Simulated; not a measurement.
Molecular dynamics of BH4NO

The input (input.yaml):

```yaml
crystal:
  periodic: [false, false, false]
  atoms:
    - { symbol: B, position_ang: [0.037598, -0.035783, -0.122248] }
    - { symbol: H, position_ang: [-0.124928, 0.536738, 0.935678] }
    - { symbol: "N", position_ang: [1.291603, 0.020025, -0.748237] }
    - { symbol: H, position_ang: [1.480255, -0.437909, -1.632816] }
    - { symbol: H, position_ang: [2.078319, 0.520967, -0.359363] }
    - { symbol: O, position_ang: [-0.976181, -0.737183, -0.723194] }
    - { symbol: H, position_ang: [-1.793666, -0.713555, -0.21632] }
basis:
  gaussian: { orbitals: def2-SVP }
hamiltonian:
  xc: b3lyp
  dispersion: d4
md:
  timestep: 0.5
  n_steps: 250
  ensemble: nvt_nose_hoover
  temperature: 300.0
  initial_velocities: maxwell_boltzmann
  seed: 780465
  nose_hoover: { tau: 20.0, chain_length: 3 }
```

Run as:

```bash
$ dft run input.yaml --threads 1 --pin off --max-ram 2048MiB --backend cpu --events-out ev --progress --plain --runs-dir out
```

It starts from a relaxed structure.

Output, in part (step lines, the closing report, with atoms numbered from 0):

```
md step     0: t =     0.00 fs  T =   300.0 K  F+E_penalty+E_count = -4278.09367106 eV  E_kin = 0.193890 eV  conserved = -4277.89978107 eV  (22 SCF iters)
[... lines left out ...]
Total energy: -4277.93582418 eV, -157.2112418495 hartree
Atom 0 at     0.028554    -0.039790    -0.108063 Å, force     0.898347     0.169189    -0.467545 eV/Å
Atom 1 at     0.000802     0.555211     0.934157 Å, force    -0.471958     0.011735     0.344204 eV/Å
Atom 2 at     1.275710     0.030523    -0.775726 Å, force     0.291345     0.071063     0.757643 eV/Å
Atom 3 at     1.542507    -0.542173    -1.581170 Å, force    -0.060364     0.329661     0.384047 eV/Å
Atom 4 at     2.030540     0.400897    -0.184956 Å, force    -0.117079    -0.279375    -0.817573 eV/Å
Atom 5 at    -0.962184    -0.722153    -0.716209 Å, force    -1.101300    -0.658130    -0.335011 eV/Å
Atom 6 at    -1.838200    -0.849159    -0.321864 Å, force     0.561010     0.355858     0.134236 eV/Å
Dipole moment:     0.018289    -0.093961     0.082435 e Å
```

The steps, from the saved trajectory:

```json
{"time (fs)": "0", "T (K)": "300", "potential energy less start (eV)": "0.000", "conserved less start (meV/atom)": "0.00"}
{"time (fs)": "4", "T (K)": "158", "potential energy less start (eV)": "0.093", "conserved less start (meV/atom)": "0.08"}
{"time (fs)": "8", "T (K)": "71", "potential energy less start (eV)": "0.152", "conserved less start (meV/atom)": "0.11"}
{"time (fs)": "12", "T (K)": "147", "potential energy less start (eV)": "0.111", "conserved less start (meV/atom)": "0.11"}
{"time (fs)": "16", "T (K)": "196", "potential energy less start (eV)": "0.099", "conserved less start (meV/atom)": "0.13"}
{"time (fs)": "20", "T (K)": "185", "potential energy less start (eV)": "0.130", "conserved less start (meV/atom)": "0.11"}
{"time (fs)": "24", "T (K)": "179", "potential energy less start (eV)": "0.156", "conserved less start (meV/atom)": "0.09"}
{"time (fs)": "28", "T (K)": "223", "potential energy less start (eV)": "0.152", "conserved less start (meV/atom)": "0.08"}
{"time (fs)": "32", "T (K)": "248", "potential energy less start (eV)": "0.158", "conserved less start (meV/atom)": "0.12"}
{"time (fs)": "36", "T (K)": "264", "potential energy less start (eV)": "0.168", "conserved less start (meV/atom)": "0.20"}
{"time (fs)": "40", "T (K)": "373", "potential energy less start (eV)": "0.114", "conserved less start (meV/atom)": "0.18"}
{"time (fs)": "44", "T (K)": "291", "potential energy less start (eV)": "0.176", "conserved less start (meV/atom)": "0.22"}
{"time (fs)": "48", "T (K)": "126", "potential energy less start (eV)": "0.287", "conserved less start (meV/atom)": "0.23"}
{"time (fs)": "52", "T (K)": "316", "potential energy less start (eV)": "0.170", "conserved less start (meV/atom)": "0.08"}
{"time (fs)": "56", "T (K)": "378", "potential energy less start (eV)": "0.143", "conserved less start (meV/atom)": "0.10"}
{"time (fs)": "60", "T (K)": "290", "potential energy less start (eV)": "0.208", "conserved less start (meV/atom)": "0.12"}
{"time (fs)": "64", "T (K)": "262", "potential energy less start (eV)": "0.234", "conserved less start (meV/atom)": "0.15"}
{"time (fs)": "68", "T (K)": "277", "potential energy less start (eV)": "0.236", "conserved less start (meV/atom)": "0.24"}
{"time (fs)": "72", "T (K)": "364", "potential energy less start (eV)": "0.194", "conserved less start (meV/atom)": "0.23"}
{"time (fs)": "76", "T (K)": "337", "potential energy less start (eV)": "0.223", "conserved less start (meV/atom)": "0.24"}
{"time (fs)": "80", "T (K)": "470", "potential energy less start (eV)": "0.145", "conserved less start (meV/atom)": "0.12"}
{"time (fs)": "84", "T (K)": "414", "potential energy less start (eV)": "0.182", "conserved less start (meV/atom)": "0.10"}
{"time (fs)": "88", "T (K)": "168", "potential energy less start (eV)": "0.338", "conserved less start (meV/atom)": "0.20"}
{"time (fs)": "92", "T (K)": "286", "potential energy less start (eV)": "0.262", "conserved less start (meV/atom)": "0.17"}
{"time (fs)": "96", "T (K)": "452", "potential energy less start (eV)": "0.159", "conserved less start (meV/atom)": "0.24"}
{"time (fs)": "100", "T (K)": "360", "potential energy less start (eV)": "0.210", "conserved less start (meV/atom)": "0.28"}
{"time (fs)": "104", "T (K)": "259", "potential energy less start (eV)": "0.263", "conserved less start (meV/atom)": "0.21"}
{"time (fs)": "108", "T (K)": "320", "potential energy less start (eV)": "0.208", "conserved less start (meV/atom)": "0.15"}
{"time (fs)": "112", "T (K)": "361", "potential energy less start (eV)": "0.158", "conserved less start (meV/atom)": "0.09"}
{"time (fs)": "116", "T (K)": "348", "potential energy less start (eV)": "0.137", "conserved less start (meV/atom)": "0.10"}
{"time (fs)": "120", "T (K)": "228", "potential energy less start (eV)": "0.182", "conserved less start (meV/atom)": "0.16"}
{"time (fs)": "124", "T (K)": "208", "potential energy less start (eV)": "0.172", "conserved less start (meV/atom)": "0.14"}
```

The run went to its last step. The conserved energy stayed within 0.31 meV per atom of its start (net change 0.092 meV per atom), so the integration is sound. A run of 0.12 ps of so small a system gives no equilibrium averages.

The same pairs are bonded in the first frame and the last. Pairs count as bonded within 1.25 times the sum of covalent radii (0.12 Å more for H–H).

Last frame:

```xyz
7
Properties=species:S:1:pos:R:3
B 0.029 -0.040 -0.108
H 0.001 0.555 0.934
N 1.276 0.030 -0.776
H 1.542 -0.542 -1.581
H 2.030 0.401 -0.185
O -0.962 -0.722 -0.716
H -1.838 -0.849 -0.322
```

The run took 5.9 min on 1 thread of Arm Neoverse V1 (shared host), peak memory 0.1 GiB.
